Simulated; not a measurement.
# PF3 (SMILES FP(F)F): BCCD/6-311G(d) (density fitting with def2-universal-jkfit, cc-pVDZ-rifit for correlation, Cartesian d past Ne, accuracy low)

What is the vertical ionisation energy of PF3 at BCCD/6-311G* (density fitting with def2-universal-jkfit, cc-pVDZ-rifit for correlation, Cartesian d past Ne, accuracy low)? 

Program for the calculation: unnamed code.

5 further runs of the same task are left out: 3 that didn't finish, 2 set aside as unsound or not needed.

### 1 Starting point

PF3 has 4 atoms, charge 0, and is taken as a singlet. As SMILES, `FP(F)F`. The coordinates come from a PBE0-D4/def2-TZVP relaxation.

Bond lengths: F1–P2 1.572 Å, P2–F3 1.572 Å, P2–F4 1.572 Å. Angles: F1–P2–F3 97.6°, F1–P2–F4 97.6°, F3–P2–F4 97.6°.

### 2 The energy at BCCD/6-311G(d) (density fitting with def2-universal-jkfit, cc-pVDZ-rifit for correlation, Cartesian d past Ne, accuracy low)

File run.yaml:

```yaml
crystal:
  periodic: [false, false, false]
  atoms:
    - symbol: F
      position_ang: [0.834400, -0.663200, 0.874500]
    - symbol: P
      position_ang: [-0.297500, 0.314600, 0.392300]
    - symbol: F
      position_ang: [-1.061900, -0.696500, -0.536900]
    - symbol: F
      position_ang: [0.525000, 1.045200, -0.730000]
basis:
  gaussian:
    orbitals: 6-311G_st_.json
    fitting: {mean_field: def2-universal-jkfit, correlation: cc-pVDZ-rifit.json}
accuracy: low
scf:
  omitted_lower_state_checks: [stability, starts]
correlation:
  method: bccd
  electrons: all
  diis_vectors: 1
magnetization:
  spin_polarized: false
  initial_magnetization: 0
```

The basis set 6-311G* is read from a file made from the Basis Set Exchange's data (not shown).

Run with:

```sh
$ dft run run.yaml --threads 1 --pin off --max-ram 2610MiB --events-out events.jsonl --progress --plain --runs-dir runs
```

The log of the run:

```text
Warning: RAYON_NUM_THREADS=1 ignored (pool sized by the plan → 1); use --threads N
Functional definition: HF
  name "HF"
  exchange = exact_x
  correlation = 0
these checks for a lower state are left out or cut short: stability, starts
359 factors; integrals over basis functions are off by at most 3.2e-1 eV
244 factors; integrals over basis functions are off by at most 7.9e0 eV
mean field evaluation 1: about -17391.6220 eV, gradient 3.9e1 eV
mean field evaluation 2: about -17393.3228 eV, gradient 2.4e1 eV
mean field evaluation 4: about -17394.0581 eV, gradient 7.0e-1 eV
mean field -17394.06091161 eV, -639.2199483836 hartree, gradient 1.8e-6 eV, S^2 0.000000; 0 other end points of the search recorded, 0 dependent functions left out
reference -17394.06091161 eV, -639.2199483836 hartree; 21, 21 occupied and 60, 60 virtual orbitals, 244 factors
second order -24.58613374 eV of doubles, -0.00000000 eV of singles
cycle   1  -24.17137598 eV  change    4.1e-1 eV  update   9.9e-2
cycle   2  -24.61155958 eV  change   -4.4e-1 eV  update   3.2e-2
cycle   3  -24.65957621 eV  change   -4.8e-2 eV  update   1.6e-2
cycle   4  -24.68690956 eV  change   -2.7e-2 eV  update   6.4e-3
cycle   5  -24.69325495 eV  change   -6.3e-3 eV  update   3.1e-3
cycle   6  -24.69213254 eV  change    1.1e-3 eV  update   1.1e-3
cycle   7  -24.69172672 eV  change    4.1e-4 eV  update   6.0e-4
cycle   8  -24.69157013 eV  change    1.6e-4 eV  update   2.9e-4
cycle   9  -24.69122009 eV  change    3.5e-4 eV  update   1.2e-4
cycle  10  -24.69132796 eV  change   -1.1e-4 eV  update   4.3e-5
cycle  11  -24.69129781 eV  change    3.0e-5 eV  update   1.6e-5
Total energy: -17418.75220941 eV, -640.1273368416 hartree
Checks for a lower state left out: stability, starts
```

Wall time 6.3 s (1 thread of Arm Neoverse V2, shared host); peak memory 0.29 GiB.

### 3 The doublet cation at the same level

File run.yaml:

```yaml
basis:
  gaussian:
    orbitals: 6-311G_st_.json
    fitting: {mean_field: def2-universal-jkfit, correlation: cc-pVDZ-rifit.json}
crystal:
  periodic: [false, false, false]
  atoms:
    - symbol: F
      position_ang: [0.834400, -0.663200, 0.874500]
    - symbol: P
      position_ang: [-0.297500, 0.314600, 0.392300]
    - symbol: F
      position_ang: [-1.061900, -0.696500, -0.536900]
    - symbol: F
      position_ang: [0.525000, 1.045200, -0.730000]
total_charge: 1
magnetization:
  spin_polarized: true
  initial_magnetization: 1
correlation:
  method: bccd
  electrons: all
  diis_vectors: 1
accuracy: low
scf:
  omitted_lower_state_checks: [stability, starts]
```

The basis set 6-311G* is read from a file made from the Basis Set Exchange's data (not shown).

Run with:

```sh
$ dft run run.yaml --threads 1 --pin off --max-ram 2610MiB --events-out events.jsonl --progress --plain --runs-dir runs
```

The log of the run:

```text
Warning: RAYON_NUM_THREADS=1 ignored (pool sized by the plan → 1); use --threads N
Functional definition: HF
  name "HF"
  exchange = exact_x
  correlation = 0
these checks for a lower state are left out or cut short: stability, starts
359 factors; integrals over basis functions are off by at most 3.2e-1 eV
244 factors; integrals over basis functions are off by at most 7.9e0 eV
mean field evaluation 1: about -17375.0078 eV, gradient 4.7e1 eV
mean field evaluation 2: about -17378.9603 eV, gradient 3.6e1 eV
mean field evaluation 4: about -17382.3361 eV, gradient 6.9e-1 eV
mean field evaluation 8: about -17376.5472 eV, gradient 1.9e1 eV
mean field evaluation 16: about -17377.5319 eV, gradient 1.6e-2 eV
mean field evaluation 32: about -17377.9553 eV, gradient 3.1e0 eV
mean field -17382.34164665 eV, -638.7892733401 hartree, gradient 1.3e-6 eV, S^2 0.761496; 0 other end points of the search recorded, 0 dependent functions left out
reference -17382.34164665 eV, -638.7892733401 hartree; 21, 20 occupied and 60, 61 virtual orbitals, 244 factors
second order -24.39713781 eV of doubles, -0.00000000 eV of singles
cycle   1  -23.72156640 eV  change    6.8e-1 eV  update   1.2e-1
cycle   2  -24.24792579 eV  change   -5.3e-1 eV  update   4.4e-2
cycle   3  -24.31241222 eV  change   -6.4e-2 eV  update   2.5e-2
cycle   4  -24.33608549 eV  change   -2.4e-2 eV  update   1.3e-2
cycle   5  -24.34570468 eV  change   -9.6e-3 eV  update   6.7e-3
cycle   6  -24.33920512 eV  change    6.5e-3 eV  update   2.5e-3
cycle   7  -24.33762056 eV  change    1.6e-3 eV  update   1.8e-3
cycle   8  -24.33731350 eV  change    3.1e-4 eV  update   1.2e-3
cycle   9  -24.33567133 eV  change    1.6e-3 eV  update   7.9e-4
cycle  10  -24.33673788 eV  change   -1.1e-3 eV  update   3.8e-4
cycle  11  -24.33645735 eV  change    2.8e-4 eV  update   2.9e-4
cycle  12  -24.33655544 eV  change   -9.8e-5 eV  update   1.9e-4
cycle  13  -24.33630649 eV  change    2.5e-4 eV  update   1.2e-4
cycle  14  -24.33647401 eV  change   -1.7e-4 eV  update   4.9e-5
cycle  15  -24.33643540 eV  change    3.9e-5 eV  update   3.3e-5
Total energy: -17406.67808205 eV, -639.6836208451 hartree
Checks for a lower state left out: stability, starts
```

Wall time 36 s (1 thread of Arm Neoverse V2, shared host); peak memory 0.75 GiB.

### 4 Results

At BCCD/6-311G* (density fitting with def2-universal-jkfit, cc-pVDZ-rifit for correlation, Cartesian d past Ne, accuracy low):

| quantity | value |
| --- | --- |
| singlet PF3: total energy | -640.12734 Eh |
| singlet PF3: correlation energy | -907.4 mEh |
| doublet cation: total energy | -639.68362 Eh |
| doublet cation: correlation energy | -894.3 mEh |
| doublet cation: ⟨S²⟩ of the reference determinant | 0.761 |
| vertical ionisation energy (to the doublet cation) | 12.074 eV |

What this shows: The vertical ionisation energy comes to 12.07 eV (1165 kJ/mol). The accuracy setting (singlet PF3) is loose, so the last digits carry no meaning. The accuracy setting (doublet cation) is loose, so the last digits carry no meaning.
